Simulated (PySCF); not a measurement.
**UB2PLYP/def2-SVP run of C2H5Mg (SMILES C[CH2][Mg])**

What is the vertical ionisation energy of C2H5Mg at UB2PLYP/def2-SVP? 

Program for the calculation: PySCF 2.14.0.

### 1 The system as given

The species is C2H5Mg (8 atoms), meant as a doublet with charge 0. SMILES: `C[CH2][Mg]`. Geometry: relaxed at PBE0-D4/def2-TZVP.

Bond lengths: C1–C2 1.523 Å, C2–Mg3 2.144 Å, C1–H4 1.098 Å, C1–H5 1.094 Å, C1–H6 1.094 Å, C2–H7 1.097 Å, C2–H8 1.096 Å. Some angles: C1–C2–Mg3 115.2°, C1–C2–H7 111.1°, C1–C2–H8 111.1°, Mg3–C2–H7 106.2°, Mg3–C2–H8 106.2°, C2–C1–H4 112.4°, C2–C1–H5 112.1°, C2–C1–H6 112.1°, H7–C2–H8 106.5°, H4–C1–H5 106.6°.

### 2 The energy at UB2PLYP/def2-SVP

File calc.py:

```python
from pyscf import gto, dft, mp

molecule = gto.M(
    atom=[
    ('C', (-0.504000, 0.584100, -0.268400)),
    ('C', (0.312100, -0.638400, 0.131900)),
    ('Mg', (2.136000, -0.216800, 1.176100)),
    ('H', (-1.426400, 0.315800, -0.799200)),
    ('H', (0.054600, 1.252400, -0.931000)),
    ('H', (-0.804700, 1.179700, 0.599100)),
    ('H', (0.592000, -1.230700, -0.747400)),
    ('H', (-0.267500, -1.303400, 0.783000)),
],
    max_memory=1860,
    charge=0,
    basis='def2-svp',
    verbose=3,
    spin=1,
)

mf = dft.UKS(molecule)
mf.xc = '0.53*HF + 0.47*B88, 0.73*LYP'
mf.conv_tol = 1e-10
mf.grids.level = 6
mf.kernel()
if not mf.converged:
    mf = mf.newton().run(mf.mo_coeff, mf.mo_occ)

pt = mp.MP2(mf, frozen=3).run()
energy = mf.e_tot + 0.27 * pt.e_corr
print('PT2 part  %.8f' % (0.27 * pt.e_corr))
print('E(%s) = %.9f' % ('B2PLYP', energy))
```

Command:

```sh
$ OMP_NUM_THREADS=1 python calc.py
```

The program printed:

```text
WARN: HOMO -0.132193923256176 >= LUMO -0.132193923256175

converged SCF energy = -278.802149036798  <S^2> = 0.76086482  2S+1 = 2.0108355
E(UMP2) = -279.191972773744  E_corr = -0.389823736945703
E(SCS-UMP2) = -279.195500421588  E_corr = -0.39335138479012
PT2 part  -0.10525241
E(B2PLYP) = -278.907401446
```

It took 21 s on 1 thread of Intel Xeon 6975P-C (Granite Rapids), shared host; peak memory 0.38 GiB.

### 3 The singlet cation

File run.py:

```python
from pyscf import gto, dft, mp

mol = gto.Mole()
mol.atom = '''
C     -0.504000     0.584100    -0.268400
C      0.312100    -0.638400     0.131900
Mg     2.136000    -0.216800     1.176100
H     -1.426400     0.315800    -0.799200
H      0.054600     1.252400    -0.931000
H     -0.804700     1.179700     0.599100
H      0.592000    -1.230700    -0.747400
H     -0.267500    -1.303400     0.783000
'''
mol.spin = 0
mol.basis = 'def2-svp'
mol.charge = 1
mol.verbose = 3
mol.max_memory = 1860
mol.build()

myscf = dft.RKS(mol)
myscf.xc = '0.53*HF + 0.47*B88, 0.73*LYP'
myscf.grids.level = 6
myscf.conv_tol = 1e-10
myscf.kernel()
if not myscf.converged:
    myscf = myscf.newton().run(myscf.mo_coeff, myscf.mo_occ)

pt = mp.MP2(myscf, frozen=3).run()
e_final = myscf.e_tot + 0.27 * pt.e_corr
print('PT2 part  %.8f' % (0.27 * pt.e_corr))
print('Final energy', e_final)
```

Command:

```sh
$ OMP_NUM_THREADS=1 python run.py
```

The program printed:

```text
converged SCF energy = -278.564980650538
E(RMP2) = -278.96079498081  E_corr = -0.395814330272292
E(SCS-RMP2) = -278.965774951163  E_corr = -0.400794300624628
PT2 part  -0.10686987
Final energy -278.6718505197116
```

Run time: 10 s. Hardware: 1 thread of Intel Xeon 6975P-C (Granite Rapids), shared host; peak memory 0.36 GiB.

### 4 Results

Level: UB2PLYP/def2-SVP, 3 core orbitals frozen.

```
                                                                quantity          value
                                            doublet C2H5Mg: total energy  -278.90740 Eh
                                doublet C2H5Mg: dipole moment (SCF part)         0.64 D
doublet C2H5Mg: HOMO energy (SCF part's orbitals) (highest over α and β)       -5.33 eV
 doublet C2H5Mg: LUMO energy (SCF part's orbitals) (lowest over α and β)       -1.07 eV
                                                    doublet C2H5Mg: ⟨S²⟩          0.761
                                            singlet cation: total energy  -278.67185 Eh
                       singlet cation: HOMO energy (SCF part's orbitals)      -13.05 eV
                       singlet cation: LUMO energy (SCF part's orbitals)       -7.52 eV
                     singlet cation: HOMO–LUMO gap (SCF part's orbitals)        5.54 eV
                      vertical ionisation energy (to the singlet cation)       6.410 eV
```

What this shows: Removing an electron at fixed nuclei costs 6.41 eV (148 kcal/mol). Only the singlet of the ionised species was computed; a triplet could lie lower. Mulliken charges (doublet C2H5Mg) run from -0.47 on C2 to +0.33 on Mg3.
